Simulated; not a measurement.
A run for the program: U-PBE/cc-pVTZ on C2H4 (SMILES C=C), a point of a bond scan (R = 1.192 Å).

Input:
```yaml
crystal:
  periodic: [false, false, false]
  atoms:
    - {symbol: C, position_ang: [-0.66203009, -0.00497945, -0.01848744]}
    - {symbol: C, position_ang: [0.66203009, 0.00497945, 0.01848744]}
    - {symbol: H, position_ang: [-1.29690185, 1.00343963, -0.00673470]}
    - {symbol: H, position_ang: [-1.22384631, -0.93029085, -0.06097800]}
    - {symbol: H, position_ang: [1.23918624, -0.91176517, 0.00780313]}
    - {symbol: H, position_ang: [1.22384631, 0.93029085, 0.06097800]}
basis:
  gaussian:
    orbitals: cc-pVTZ
hamiltonian:
  xc: {name: PBE}
magnetization: {spin_polarized: true, initial_magnetization: 0}
```

Problem. Predict the final total energy.

Solution. -78.4943 hartree.
